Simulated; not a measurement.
System: cubic perovskite BaSnO3. Method: HSE06 (plane waves, PAW).

Run with plane-wave cutoff 520 eV, 6×6×6 k mesh, scalar-relativistic PAW data made under PBE.

Computed at the level's own relaxed cell.

```
CELL_PARAMETERS angstrom
      4.12141     0.00000     0.00000
      0.00000     4.12141     0.00000
      0.00000     0.00000     4.12141
ATOMIC_POSITIONS crystal
  Ba 0.00000 0.00000 0.00000
  Sn 0.50000 0.50000 0.50000
  O  0.50000 0.00000 0.50000
  O  0.00000 0.50000 0.50000
  O  0.50000 0.50000 0.00000
```

**Question.** Give the elastic tensor (Voigt notation, GPa, ions relaxed, in the Cartesian axes of the cell as printed).

**Answer.** 
```
  292.7    93.1    93.1     0.0     0.0     0.0
   93.1   292.7    93.1     0.0     0.0     0.0
   93.1    93.1   292.7     0.0     0.0     0.0
    0.0     0.0     0.0   103.7     0.0     0.0
    0.0     0.0     0.0     0.0   103.7     0.0
    0.0     0.0     0.0     0.0     0.0   103.7
```

Note: the relaxation could not lower the start's symmetry, so the cell can be a saddle point above a distorted one.

The program is a code for electronic structure.
